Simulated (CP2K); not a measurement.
**PM6-FM run of C2H7N+ (SMILES C[NH+]C)**

Aim: the vertical electron affinity of C2H7N+ at PM6-FM, from 2 runs. 

The calculation is run with CP2K 2026.2.

2 further runs of the same task are left out: 2 set aside as unsound or not needed.

## 1. Starting point

C2H7N+ has 10 atoms, charge +1, and is taken as a doublet. SMILES: `C[NH+]C`. Geometry: relaxed at GFN2-xTB.

Bond lengths: C1–N2 1.396 Å, N2–C3 1.396 Å, C1–H4 1.101 Å, C1–H5 1.089 Å, C1–H6 1.102 Å, N2–H7 1.017 Å, C3–H8 1.090 Å, C3–H9 1.102 Å, C3–H10 1.101 Å. Some angles: C1–N2–C3 125.4°, C1–N2–H7 117.3°, C3–N2–H7 117.3°, N2–C1–H4 111.0°, N2–C1–H5 111.7°, N2–C1–H6 110.9°, N2–C3–H8 111.7°, N2–C3–H9 111.0°, N2–C3–H10 110.9°, H4–C1–H5 109.9°.

## 2. Energy and forces at PM6-FM

molecule.inp

```
&FORCE_EVAL
  METHOD QUICKSTEP
  &DFT
    CHARGE 1
    MULTIPLICITY 2
    SPIN_POLARIZED T
    &QS
      METHOD PM6-FM
      EPS_DEFAULT 1.0E-10
      &SE
        &COULOMB
          CUTOFF [angstrom] 50
          RC_RANGE [angstrom] 0
        &END COULOMB
        &EXCHANGE
          CUTOFF [angstrom] 50
          RC_RANGE [angstrom] 0
        &END EXCHANGE
      &END SE
    &END QS
    &POISSON
      PERIODIC NONE
      POISSON_SOLVER ANALYTIC
    &END POISSON
    &SCF
      SCF_GUESS ATOMIC
      EPS_SCF 1.0E-07
      MAX_SCF 30
      &OT
        MINIMIZER DIIS
        PRECONDITIONER FULL_ALL
      &END OT
      &OUTER_SCF
        EPS_SCF 1.0E-07
        MAX_SCF 8
      &END OUTER_SCF
    &END SCF
    &PRINT
      &MOMENTS
        PERIODIC F
        REFERENCE COM
        MAX_MOMENT 1
      &END MOMENTS
      &MO_CUBES
        NLUMO 5
        NHOMO -1
        WRITE_CUBE F
      &END MO_CUBES
      &HIRSHFELD OFF
      &END HIRSHFELD
    &END PRINT
  &END DFT
  &SUBSYS
    &CELL
      ABC 19.8 18.6 19
      PERIODIC NONE
    &END CELL
    &COORD
      C     -0.894810     0.383780    -0.781260
      N     -0.131030     0.294710     0.384140
      C      0.966730    -0.548040     0.568900
      H     -1.959980     0.201820    -0.568870
      H     -0.544960    -0.308150    -1.546530
      H     -0.885530     1.411330    -1.179860
      H     -0.396110     0.892580     1.162430
      H      1.176580    -1.137630    -0.323070
      H      0.808430    -1.218620     1.428880
      H      1.860680     0.028220     0.855230
    &END COORD
    &TOPOLOGY
      &CENTER_COORDINATES
      &END CENTER_COORDINATES
    &END TOPOLOGY
  &END SUBSYS
  &PRINT
    &FORCES ON
    &END FORCES
  &END PRINT
&END FORCE_EVAL

&GLOBAL
  PROJECT molecule
  RUN_TYPE ENERGY_FORCE
  PRINT_LEVEL MEDIUM
&END GLOBAL
```

Launch:

```
$ OMP_NUM_THREADS=1 cp2k.psmp molecule.inp > molecule.out
```

What it wrote:

```text
CP2K| version string:                                       CP2K version 2026.2
[...]
 GLOBAL| Method name                                                        CP2K
[...]
 GLOBAL| Run type                                                   ENERGY_FORCE
[...]
                             - Atoms:                                         10
[...]
                             - Spherical basis functions:                     19
[...]
 Number of electrons:                                                         10
[...]
     1 OT DIIS     0.15E+00    0.0     0.23839029       -13.7957007909 -1.38E+01
[...]
    12 OT DIIS     0.15E+00    0.0     0.00000006       -18.4032371271 -8.88E-12
  *** SCF run converged in    12 steps ***
  Core-core repulsion energy [eV]:                           1204.19867985305700
  Core Hamiltonian energy [eV]:                              -812.72894278173817
  Two-electron integral energy [eV]:                        -1784.49457348131432
  Electronic energy [eV]:                                   -1704.97622952239544
  Total energy [eV]:                                         -500.77754966933833
  Atomic reference energy [eV]:                               515.85422492399800
  Heat of formation [kcal/mol]:                               347.67641840242533
[...]
 SE_DIPOLE| Moment [Debye]          0.28397321      -0.66145153      -0.84672578
 SE_DIPOLE| Derivative [a.u.]       0.00000000       0.00000000       0.00000000
 *** WARNING in qs_scf_post_se.F:140 :: Printing of MO cube files not ***
 *** implemented for Semi-Empirical method.                           ***
 ENERGY| Total FORCE_EVAL ( QS ) energy [hartree]            -18.403237127122178
 FORCES| Atomic forces [hartree/bohr]
 FORCES|   Atom     x               y               z               |f|
 FORCES|      1  8.27175591E-03 -4.29246674E-03  5.29888354E-03   1.07203257E-02
 FORCES|      2 -1.08064752E-02  2.42180737E-02  3.16199459E-02   4.12688258E-02
 FORCES|      3 -7.84906090E-03  3.61606244E-03 -6.42009205E-03   1.07657441E-02
 FORCES|      4 -3.11456092E-02 -7.59777934E-03  8.17251469E-04   3.20693487E-02
 FORCES|      5  3.16173954E-03 -1.72447346E-02 -2.83549584E-02   3.33373834E-02
 FORCES|      6 -1.81887871E-04  2.73396093E-02 -1.66377229E-02   3.20047050E-02
 FORCES|      7 -2.63645939E-03  5.91262449E-03  7.68420324E-03   1.00477373E-02
 FORCES|      8  1.36767063E-02 -2.14226429E-02 -2.14751396E-02   3.32740672E-02
 FORCES|      9 -1.48085462E-03 -2.31698513E-02  2.19835201E-02   3.19735843E-02
 FORCES|     10  2.89901454E-02  1.26411049E-02  5.48410865E-03   3.20983101E-02
 FORCES| Sum    -7.49400542E-16  3.40005801E-16  6.93889390E-17
 FORCES| Total atomic force                                       8.25844986E-16
[...]
```

It took 1.4 s on 1 thread of Intel Xeon 6975P-C (Granite Rapids), shared host; peak memory 0.19 GiB.

## 3. Singlet neutral C2H7N, same level

mol.inp

```
&GLOBAL
   PROJECT mol
   RUN_TYPE ENERGY_FORCE
   PRINT_LEVEL MEDIUM
&END GLOBAL

&FORCE_EVAL
   METHOD QS
   &DFT
      CHARGE 0
      MULTIPLICITY 1
      &QS
         METHOD PM6-FM
         EPS_DEFAULT 1.0E-10
         &SE
            &COULOMB
               CUTOFF [angstrom] 50
               RC_RANGE [angstrom] 0
            &END COULOMB
            &EXCHANGE
               CUTOFF [angstrom] 50
               RC_RANGE [angstrom] 0
            &END EXCHANGE
         &END SE
      &END QS
      &POISSON
         PERIODIC NONE
         POISSON_SOLVER ANALYTIC
      &END POISSON
      &SCF
         SCF_GUESS ATOMIC
         EPS_SCF 1.0E-07
         MAX_SCF 100
         ADDED_MOS 2
         &DIAGONALIZATION
            ALGORITHM STANDARD
         &END DIAGONALIZATION
         &MIXING
            METHOD DIRECT_P_MIXING
            ALPHA 0.4
         &END MIXING
      &END SCF
      &PRINT
         &MOMENTS
            PERIODIC F
            REFERENCE COM
            MAX_MOMENT 1
         &END MOMENTS
         &MO ON
            ENERGIES T
            OCCUPATION_NUMBERS T
            NDIGITS 6
            &EACH
               QS_SCF 0
            &END EACH
            ADD_LAST NUMERIC
         &END MO
         &HIRSHFELD OFF
         &END HIRSHFELD
      &END PRINT
   &END DFT
   &SUBSYS
      &CELL
         ABC [angstrom] 19.8 18.6 19
         PERIODIC NONE
      &END CELL
      &COORD
         C     -0.894810     0.383780    -0.781260
         N     -0.131030     0.294710     0.384140
         C      0.966730    -0.548040     0.568900
         H     -1.959980     0.201820    -0.568870
         H     -0.544960    -0.308150    -1.546530
         H     -0.885530     1.411330    -1.179860
         H     -0.396110     0.892580     1.162430
         H      1.176580    -1.137630    -0.323070
         H      0.808430    -1.218620     1.428880
         H      1.860680     0.028220     0.855230
      &END COORD
      &TOPOLOGY
         &CENTER_COORDINATES
         &END CENTER_COORDINATES
      &END TOPOLOGY
   &END SUBSYS
   &PRINT
      &FORCES ON
      &END FORCES
   &END PRINT
&END FORCE_EVAL
```

Launch:

```
$ OMP_NUM_THREADS=1 cp2k.psmp -i mol.inp -o mol.out
```

What it wrote:

```text
CP2K| version string:                                       CP2K version 2026.2
[...]
 GLOBAL| Method name                                                        CP2K
[...]
 GLOBAL| Run type                                                   ENERGY_FORCE
[...]
                             - Atoms:                                         10
[...]
                             - Spherical basis functions:                     19
[...]
 Number of electrons:                                                         20
[...]
     1 P_Mix/Diag. 0.40E+00    0.0     0.76629140       -12.5956779263 -1.26E+01
[...]
    17 DIIS/Diag.  0.42E-07    0.0     0.00000004       -18.6469143248 -2.84E-13
  *** SCF run converged in    17 steps ***
  Core-core repulsion energy [eV]:                           1204.19867985305700
  Core Hamiltonian energy [eV]:                              -840.16551772339460
  Two-electron integral energy [eV]:                        -1742.88301112688282
  Electronic energy [eV]:                                   -1711.60702328683578
  Total energy [eV]:                                         -507.40834343377890
  Atomic reference energy [eV]:                               515.85422492399800
  Heat of formation [kcal/mol]:                               194.76666951907441
[...]
 SE_DIPOLE| Moment [Debye]         -0.02921894       0.06154967       0.08386334
 SE_DIPOLE| Derivative [a.u.]       0.00000000       0.00000000       0.00000000
 ENERGY| Total FORCE_EVAL ( QS ) energy [hartree]            -18.646914324848815
 FORCES| Atomic forces [hartree/bohr]
 FORCES|   Atom     x               y               z               |f|
 FORCES|      1 -2.36860757E-02  4.44557527E-03 -3.47587282E-02   4.22961288E-02
 FORCES|      2 -2.09439580E-02  4.69728299E-02  6.13014058E-02   8.00184883E-02
 FORCES|      3  3.32233770E-02 -2.51619401E-02  7.24291200E-03   4.23010140E-02
 FORCES|      4 -1.89492889E-02 -8.94215404E-03  1.71081322E-03   2.10229530E-02
 FORCES|      5  3.47785717E-03 -1.18901648E-02 -1.67816144E-02   2.08589092E-02
 FORCES|      6  3.95323458E-03  1.71622084E-02 -1.13291852E-02   2.09408667E-02
 FORCES|      7  1.43981869E-03 -3.29957229E-03 -4.29625957E-03   5.60518523E-03
 FORCES|      8  7.15772964E-03 -1.27274073E-02 -1.47947251E-02   2.07871085E-02
 FORCES|      9 -4.16245957E-03 -1.66037500E-02  1.20193808E-02   2.09159292E-02
 FORCES|     10  1.84897652E-02  1.00443749E-02 -3.13999226E-04   2.10442267E-02
 FORCES| Sum    -5.55111512E-17  4.64905892E-16  8.04911693E-16
 FORCES| Total atomic force                                       9.31183016E-16
[...]
```

Run time: 0.86 s. Hardware: 1 thread of Intel Xeon 6975P-C (Granite Rapids), shared host; peak memory 0.19 GiB.

## 4. Outcome

At PM6-FM:

```
                                                        quantity           value
                                    doublet C2H7N+: total energy    -18.40324 Eh
       doublet C2H7N+: heat of formation at this unrelaxed shape  347.7 kcal/mol
                        doublet C2H7N+: largest force on an atom      2.122 eV/Å
                             singlet neutral C2H7N: total energy    -18.64691 Eh
                            singlet neutral C2H7N: dipole moment          0.11 D
                              singlet neutral C2H7N: HOMO energy        -7.06 eV
                              singlet neutral C2H7N: LUMO energy         3.74 eV
                            singlet neutral C2H7N: HOMO–LUMO gap        10.80 eV
singlet neutral C2H7N: heat of formation at this unrelaxed shape  194.8 kcal/mol
                 singlet neutral C2H7N: largest force on an atom      4.115 eV/Å
             vertical electron affinity (to the singlet neutral)        6.631 eV
```

In words: At fixed nuclei the extra electron is bound by 6.63 eV (640 kJ/mol). The largest force (doublet C2H7N+) is 2.12 eV/Å: the shape isn't a stationary point for this species at this level. 
